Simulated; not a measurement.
A nudged elastic band was laid between two geometries of CH5OSi (8 atoms, charge 1, multiplicity 1).

The calculation used RKS B3LYP-D4/6-31G.

* movable images: 7
* climbing image: yes
* spring: 5.0 eV/Å²
* optimiser: quadratic models (default)
* start path: through a guess of the saddle point
* force threshold: 0.05 eV/Å
* iteration limit: 60
* end points: relaxed

First end point:

```xyz
8
Properties=species:S:1:pos:R:3
O -1.258 0.211 -1.339
C -0.204 0.579 -0.693
Si 0.632 -0.313 0.855
H -1.739 -0.611 -1.061
H 0.206 1.498 -1.121
H 0.595 0.752 1.897
H 2.000 -0.618 0.346
H -0.233 -1.498 1.117
```

Last end point:

```xyz
8
Properties=species:S:1:pos:R:3
O -1.325 -0.218 -1.029
C -0.276 0.394 -0.596
Si 0.705 -0.335 0.942
H -1.835 0.132 -1.805
H 0.027 1.312 -1.117
H 0.672 0.816 1.893
H 2.062 -0.547 0.355
H -0.030 -1.555 1.357
```

Problem. Which bonds break or form, and what moves?

Solution. No bond is made or broken. The dihedral H4–O1–C2–Si3 changes from 0 to -180° by way of a nearly straight angle H4–O1–C2 (up to 179°), not by a turn about the bond.

Problem. What energy profile does the band end with?

Solution. It converged. The highest image is number 4 of 0 to 8, 0.75 eV above the first end and 0.75 eV above the last; the last end lies 0.00 eV above the first. A vibrational analysis at the climbing image gives one clearly imaginary mode, 1034i cm⁻¹: a first-order saddle point. Limits of this set-up: no polarisation functions.

```json
{"image": "0", "path coordinate (Å)": "0.00", "energy (eV)": "0.00", "angle H4–O1–C2 (°)": "120"}
{"image": "1", "path coordinate (Å)": "0.24", "energy (eV)": "0.02", "angle H4–O1–C2 (°)": "122"}
{"image": "2", "path coordinate (Å)": "0.47", "energy (eV)": "0.11", "angle H4–O1–C2 (°)": "130"}
{"image": "3", "path coordinate (Å)": "0.71", "energy (eV)": "0.47", "angle H4–O1–C2 (°)": "152"}
{"image": "4", "path coordinate (Å)": "0.95", "energy (eV)": "0.75", "angle H4–O1–C2 (°)": "179"}
{"image": "5", "path coordinate (Å)": "1.16", "energy (eV)": "0.53", "angle H4–O1–C2 (°)": "157"}
{"image": "6", "path coordinate (Å)": "1.36", "energy (eV)": "0.18", "angle H4–O1–C2 (°)": "136"}
{"image": "7", "path coordinate (Å)": "1.57", "energy (eV)": "0.02", "angle H4–O1–C2 (°)": "124"}
{"image": "8", "path coordinate (Å)": "1.77", "energy (eV)": "0.00", "angle H4–O1–C2 (°)": "121"}
```

Problem. What is the geometry of the highest image?

Solution. 
```xyz
8
Properties=species:S:1:pos:R:3
O -1.272 0.063 -1.148
C -0.207 0.508 -0.629
Si 0.711 -0.340 0.898
H -2.095 -0.276 -1.528
H 0.180 1.425 -1.100
H 0.656 0.742 1.927
H 2.088 -0.553 0.361
H -0.060 -1.570 1.218
```

Problem. What are the harmonic wavenumbers there?

Solution. 1034i, 70, 289, 333, 469, 501, 705, 831, 859, 878, 940, 1431, 1575, 2199, 2231, 2274, 3067, 3790 cm⁻¹.

Run time: 2.6 min on 1 thread of Arm Neoverse V2, on a shared host, peak memory 0.095 GiB.
